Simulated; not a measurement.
Input file for the program: R-B2PLYP/def2-TZVPPD on H2O (SMILES O). Files ending in .json are basis or fitting sets from the Basis Set Exchange.

Input:
```yaml
crystal:
  periodic: [false, false, false]
  atoms:
    - {symbol: O, position_ang: [-1.18663193, 0.19324771, 2.91138082]}
    - {symbol: H, position_ang: [-0.87964292, 0.23790868, 3.82208480]}
    - {symbol: H, position_ang: [-0.39314488, 0.31460588, 2.36280441]}
basis:
  gaussian:
    orbitals: def2-TZVPPD.json
hamiltonian:
  xc: {name: B2PLYP}
magnetization: {spin_polarized: false}
correlation: {electrons: outside_noble_gas}
scf: {lower_state_search: off}
```

Task: What total energy does the run end on?

Result: -76.4163 hartree.
